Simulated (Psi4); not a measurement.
# [HS2O2]− (SMILES O=[SH](=O)[S-]): levels of theory compared

We compute a comparison of 3 runs (HF/6-311G**, PBE0/def2-SVP, MP3/6-311+G**) of [HS2O2]−. 

Program for the calculation: Psi4 1.11.

4 further runs of the same task are left out: 4 set aside as unsound or not needed.

## 1. Starting point

[HS2O2]−: 5 atoms, total charge -1, spin state singlet. As SMILES, `O=[SH](=O)[S-]`. Geometry: relaxed at GFN2-xTB.

Bond lengths: O1–S2 1.454 Å, S2–O3 1.454 Å, S2–S4 1.952 Å, S2–H5 1.445 Å. Angles: O1–S2–O3 115.7°, O1–S2–S4 114.7°, O3–S2–S4 114.7°, O1–S2–H5 102.7°, O3–S2–H5 102.7°, S4–S2–H5 103.8°.

## 2. The energy at HF/6-311G(d,p) (run 1)

The input, run.py:

```python
import psi4

psi4.set_memory('1600 MB')
psi4.set_num_threads(1)
psi4.set_output_file('psi4.out', False)

mol = psi4.geometry("""
-1 1
O      0.161440    -1.047240     1.089440
S      0.051440    -0.105630    -0.013650
O      0.847130    -0.418480    -1.190170
S     -1.765530     0.499090    -0.393970
H      0.705520     1.072270     0.508360
symmetry c1
""")

psi4.set_options({
    'reference': 'rhf',
    'puream': True,
    'e_convergence': 1e-09,
    'd_convergence': 1e-08,
    'scf_type': 'pk',
})

e_tot, wfn = psi4.energy('hf/6-311G**', return_wfn=True)
psi4.oeprop(wfn, 'DIPOLE', 'LOWDIN_CHARGES', 'MAYER_INDICES', title='HF')
print(f'total energy {e_tot:.8f} hartree = {e_tot * 27.211386:.5f} eV')
```

Run with:

```
$ python run.py
```

psi4.out:

```text
[...]
  Running in c1 symmetry.
[...]
  Nuclear repulsion =  236.041840988900475
[...]
  Multiplicity = 1
[...]
  Nalpha       = 25
  Nbeta        = 25
[...]
    Number of basis functions: 94
[...]
   @RHF iter   1:  -945.16111374534557    1.12473e-01   7.90615e-03 ADIIS/DIIS
[...]
   @RHF iter  13:  -945.37734323120640   -4.54747e-12   5.03361e-09 DIIS
[...]
  @RHF Final Energy:  -945.37734323120640
   => Energetics <=
    Nuclear Repulsion Energy =            236.0418409889004749
    One-Electron Energy =               -1786.1080711958620668
    Two-Electron Energy =                 604.6888869757551674
    Total Energy =                       -945.3773432312063960
[...]
 Multipole Moments:
 ------------------------------------------------------------------------------------
     Multipole            Electronic (a.u.)      Nuclear  (a.u.)        Total (a.u.)
 ------------------------------------------------------------------------------------
 L = 1.  Multiply by 2.5417464519 to convert [e a0] to [Debye]
 Dipole X            :         -0.6216349            1.0125357            0.3909008
 Dipole Y            :         -0.4236370            1.1094694            0.6858324
 Dipole Z            :         -0.3043516            0.6110813            0.3067297
 Magnitude           :                                                    0.8469077
[...]
```

Standard output:

```text
total energy -945.37734323 hartree = -25725.02780 eV
```

Wall time 2.6 s (1 thread of Intel Xeon 6975P-C (Granite Rapids), shared host); peak memory 0.33 GiB.

## 3. The energy at PBE0/def2-SVP (run 2)

The input, ho2s2.py:

```python
import psi4

psi4.set_memory(1600000000)
psi4.set_num_threads(1)
psi4.set_output_file('psi4.out', False)

geom = psi4.geometry("""
-1 1
O      0.30507739    -1.97899679     2.05874323
S      0.09720751    -0.19961177    -0.02579476
O      1.60084369    -0.79081259    -2.24909534
S     -3.33636816     0.94314341    -0.74449540
H      1.33323958     2.02629663     0.96066117
units au
symmetry c1
no_reorient
no_com
""")

options = {'puream': True, 'e_convergence': 1e-09, 'd_convergence': 1e-08, 'scf_type': 'pk', 'dft_radial_points': 99, 'dft_spherical_points': 590}
psi4.set_options(options)

e_tot, wfn = psi4.energy('pbe0/def2-SVP', molecule=geom, return_wfn=True)
print(f'pbe0/def2-SVP energy: {e_tot:.10f} Eh')
```

Run with:

```
$ python ho2s2.py
```

psi4.out:

```text
[...]
  Running in c1 symmetry.
[...]
  Nuclear repulsion =  236.041841211933274
[...]
  Multiplicity = 1
[...]
  Nalpha       = 25
  Nbeta        = 25
[...]
    Number of basis functions: 69
[...]
   @RKS iter   1:  -946.32259357866258    4.58093e-01   1.24456e-02 DIIS/ADIIS
[...]
   @RKS iter  12:  -946.61381734409190   -2.16005e-12   5.42787e-09 DIIS
[...]
  @RKS Final Energy:  -946.61381734409190
   => Energetics <=
    Nuclear Repulsion Energy =            236.0418412119332743
    One-Electron Energy =               -1787.3682077815465163
    Two-Electron Energy =                 656.8209671253806619
    DFT Exchange-Correlation Energy =     -52.1084178998593970
    Empirical Dispersion Energy =           0.0000000000000000
    VV10 Nonlocal Energy =                  0.0000000000000000
    Total Energy =                       -946.6138173440918990
[...]
 Multipole Moments:
 ------------------------------------------------------------------------------------
     Multipole            Electronic (a.u.)      Nuclear  (a.u.)        Total (a.u.)
 ------------------------------------------------------------------------------------
 L = 1.  Multiply by 2.5417464519 to convert [e a0] to [Debye]
 Dipole X            :         36.2396815          -35.2459622            0.9937193
 Dipole Y            :          8.9165028           -8.2356722            0.6808307
 Dipole Z            :         13.3737027          -12.8867983            0.4869044
 Magnitude           :                                                    1.2992630
[...]
```

On the terminal:

```text
pbe0/def2-SVP energy: -946.6138173441 Eh
```

Wall time 7.5 s (1 thread of Intel Xeon 6975P-C (Granite Rapids), shared host); peak memory 0.7 GiB.

## 4. A single-point energy at MP3/6-311+G(d,p) (DKH2, density fitting for correlation) (run 3)

The input, calc.in:

```
memory 1.6 GB

molecule molecule1 {
  -1 1
  O      0.161440    -1.047240     1.089440
  S      0.051440    -0.105630    -0.013650
  O      0.847130    -0.418480    -1.190170
  S     -1.765530     0.499090    -0.393970
  H      0.705520     1.072270     0.508360
}

set basis 6-311+G**
set scf_type direct
set freeze_core true
set mp_type df
set relativistic dkh
set dkh_order 2

E = energy("mp3")
print_variables()
```

Run with:

```
$ psi4 -n 1 calc.in calc.out
```

calc.out:

```text
[...]
  Running in c1 symmetry.
[...]
  Nuclear repulsion =  236.041840988900475
[...]
  Multiplicity = 1
[...]
  Nalpha       = 25
  Nbeta        = 25
[...]
    Number of basis functions: 110
[...]
   @DF-RHF iter   1:  -947.19265321277362    8.73184e-02   7.13193e-03 DIIS/ADIIS
[...]
   @RHF iter  20:  -947.42282288096260   -9.89075e-12   5.64316e-09 DIIS
[...]
  @RHF Final Energy:  -947.42282288096260
   => Energetics <=
    Nuclear Repulsion Energy =            236.0418409889004749
    One-Electron Energy =               -1788.8336793979715367
    Two-Electron Energy =                 605.3690155281084344
    Total Energy =                       -947.4228228809625989
[...]
 Multipole Moments:
 ------------------------------------------------------------------------------------
     Multipole            Electronic (a.u.)      Nuclear  (a.u.)        Total (a.u.)
 ------------------------------------------------------------------------------------
 L = 1.  Multiply by 2.5417464519 to convert [e a0] to [Debye]
 Dipole X            :         -0.7501531            1.0125357            0.2623826
 Dipole Y            :         -0.3805294            1.1094694            0.7289400
 Dipole Z            :         -0.3312238            0.6110813            0.2798576
 Magnitude           :                                                    0.8237222
[...]
	DF-MP2 Total Energy (a.u.)         :  -948.10713002188106
[...]
	DF-MP3 Total Energy (a.u.)         :  -948.10373227683044
[...]
```

It took 9.3 s on 1 thread of Intel Xeon 6975P-C (Granite Rapids), shared host; peak memory 0.35 GiB.

## 5. Overview of the runs

```csv
run,level,properties,integration grid,energy (Eh),HOMO energy (eV),LUMO energy (eV),HOMO–LUMO gap (eV),wall time
1,HF/6-311G**,"(dipole, lowdin, mayer)",–,-945.377343,-4.73,7.77,12.50,2.6 s
2,PBE0/def2-SVP,–,99 radial × 590 angular,-946.613817,-1.09,5.36,6.44,7.5 s
3,"MP3/6-311+G** (DKH2, density fitting for correlation)",–,–,-948.103732,-4.79,5.37,10.16,9.3 s
```

## 6. What came out

| quantity | value |
| --- | --- |
| run 3: total energy | -948.10373 Eh |
| run 3: HOMO energy (Hartree–Fock orbitals) | -4.79 eV |
| run 3: LUMO energy (Hartree–Fock orbitals) | 5.37 eV |
| run 3: HOMO–LUMO gap (to an unbound level, set by the basis) | 10.16 eV |
| run 3: correlation energy (12 core orbitals frozen) | -680.9 mEh |

Some runs of one species differ in core potentials or relativity; totals across that change don't compare. All runs together took 19 s, the longest 9.3 s.
